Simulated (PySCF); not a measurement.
# BHF2 (SMILES FBF) at 6 levels

Aim: a comparison of 6 runs (B3LYP/6-31G*, B2PLYP/def2-TZVPP, BHLYP/def2-TZVPP, M06-2X/def2-TZVPP, SCS-MP2/def2-TZVPP, CCSD(T)/def2-TZVPP) of BHF2. 

Program for the calculation: PySCF 2.14.0.

2 further runs of the same task are left out: 2 set aside as unsound or not needed. Runs told in other sessions of the task aren't counted.

### 1 The molecule

The species is BHF2 (4 atoms), meant as a singlet with charge 0. As SMILES, `FBF`. The shape is that of a PBE0-D4/def2-TZVP optimisation.

Bond lengths: F1–B2 1.313 Å, B2–F3 1.313 Å, B2–H4 1.191 Å. Angles: F1–B2–F3 118.1°, F1–B2–H4 121.0°, F3–B2–H4 121.0°.

### 2 A single-point energy at B3LYP/6-31G(d) (spherical functions) (run 1)

The input, start.xyz:

```xyz
4

F      1.154300     0.456900    -0.361900
B     -0.001900    -0.031000     0.025200
F     -1.095400     0.528700    -0.438900
H     -0.057000    -0.954600     0.775600
```

The input, job.py:

```python
from pyscf import gto, dft

mol = gto.M(
    atom='start.xyz',
    verbose=4,
    charge=0,
    basis='6-31g*',
    max_memory=1860,
    spin=0,
)

ks = dft.RKS(mol, xc='b3lyp')
ks.conv_tol = 1e-10
ks.grids.level = 5
ks.kernel()
if not ks.converged:
    ks = ks.newton().run(ks.mo_coeff, ks.mo_occ)

energy = ks.e_tot
print('E = %.10f Eh' % energy)
```

The run is started by

```bash
OMP_NUM_THREADS=1 python job.py
```

The program printed:

```text
PySCF version 2.14.0

[... 70 lines left out ...]
converged SCF energy = -225.242163127193
E = -225.2421631272 Eh
```

Run time: 3.9 s. Hardware: 1 thread of Arm Neoverse V2, shared host; peak memory 0.25 GiB.

### 3 The energy at B2PLYP/def2-TZVPP (run 2)

The input, run.py:

```python
# FBF
from pyscf import gto, dft, mp

mol = gto.M(
    atom='F 1.154300 0.456900 -0.361900; B -0.001900 -0.031000 0.025200; F -1.095400 0.528700 -0.438900; H -0.057000 -0.954600 0.775600',
    verbose=3,
    max_memory=1860,
    charge=0,
    spin=0,
    basis='def2-tzvpp',
)

ks = dft.RKS(mol)
ks.xc = '0.53*HF + 0.47*B88, 0.73*LYP'
ks.grids.level = 5
ks.conv_tol = 1e-10
ks.kernel()
if not ks.converged:
    ks = ks.newton().run(ks.mo_coeff, ks.mo_occ)

pt = mp.MP2(ks, frozen=3).run()
e_final = ks.e_tot + 0.27 * pt.e_corr
print('PT2 part  %.8f' % (0.27 * pt.e_corr))
print('E(%s) = %.9f' % ('B2PLYP', e_final))
```

The run is started by

```bash
OMP_NUM_THREADS=1 python run.py
```

The program printed:

```text
converged SCF energy = -225.033014734728
E(RMP2) = -225.737706593369  E_corr = -0.704691858641684
E(SCS-RMP2) = -225.721082959288  E_corr = -0.688068224559898
PT2 part  -0.19026680
E(B2PLYP) = -225.223281537
```

Wall time 11 s (1 thread of Arm Neoverse V2, shared host); peak memory 0.53 GiB.

Runs 3 to 5 aren't shown in full; the table further down has their settings and results.

### 4 A single-point energy at CCSD(T)/def2-TZVPP (run 6)

The input, input.py:

```python
# FBF
from pyscf import gto, cc

mol = gto.Mole()
mol.atom = 'F 1.154300 0.456900 -0.361900; B -0.001900 -0.031000 0.025200; F -1.095400 0.528700 -0.438900; H -0.057000 -0.954600 0.775600'
mol.basis = 'def2-tzvpp'
mol.verbose = 3
mol.max_memory = 1860
mol.build()

mf = mol.RHF()
mf.conv_tol = 1e-10
mf.kernel()
if not mf.converged:
    mf = mf.newton().run(mf.mo_coeff, mf.mo_occ)

mycc = cc.CCSD(mf, frozen=3)
mycc.kernel()
e_t = mycc.ccsd_t()
energy = mycc.e_tot + e_t
print(f'total energy: {energy:.8f} hartree')
```

The run is started by

```bash
OMP_NUM_THREADS=1 python input.py
```

The program printed:

```text
converged SCF energy = -224.366099975773
E(CCSD) = -224.9694075432475  E_corr = -0.6033075674748066
CCSD(T) correction = -0.0170348337498727
total energy: -224.98644238 hartree
```

It took 46 s on 1 thread of Arm Neoverse V2, shared host; peak memory 0.81 GiB.

### 5 All runs side by side

```csv
run,level,frozen core orbitals,integration grid,energy (Eh),dipole moment (D) of the reference,HOMO energy (eV),LUMO energy (eV),wall time
1,B3LYP/6-31G* (spherical functions),–,5,-225.242163,0.67,-10.24,0.09,3.9 s
2,B2PLYP/def2-TZVPP,3,5,-225.223282,1.02,-12.57,0.94,11 s
3,BHLYP/def2-TZVPP,–,5,-225.269959,1.02,-12.59,0.63,9.9 s
4,M06-2X/def2-TZVPP,–,5,-225.274945,0.99,-12.50,0.56,23 s
5,SCS-MP2/def2-TZVPP,3,–,-224.949112,1.14,-15.23,2.88,2.3 s
6,CCSD(T)/def2-TZVPP,3,–,-224.986442,1.14,-15.23,2.88,46 s
```

### 6 Summary of results

| quantity | value |
| --- | --- |
| run 6: total energy | -224.98644 Eh |
| run 6: dipole moment (Hartree–Fock density) | 1.14 D |
| run 6: HOMO energy (Hartree–Fock orbitals) | -15.23 eV |
| run 6: LUMO energy (Hartree–Fock orbitals) | 2.88 eV |
| run 6: HOMO–LUMO gap (Hartree–Fock orbitals) | 18.12 eV |
| run 6: correlation energy (3 core orbitals frozen) | -620.3 mEh |
| run 6: (T) correction | -17.03 mEh |
| run 6: T1 diagnostic | 0.013 |

Over runs 1, 2, 3, 4 the dipole moment (its size) runs from 0.67 D (B3LYP/6-31G*) to 1.02 D (BHLYP/def2-TZVPP). The two ends differ in method and basis. Over runs 1, 2, 3, 4 the HOMO–LUMO gap runs from 10.32 eV (B3LYP/6-31G*) to 13.51 eV (B2PLYP/def2-TZVPP). A double hybrid's value is that of its SCF part. Totals of different functionals can't be ranked against each other. All runs together took 96 s, the longest 46 s.
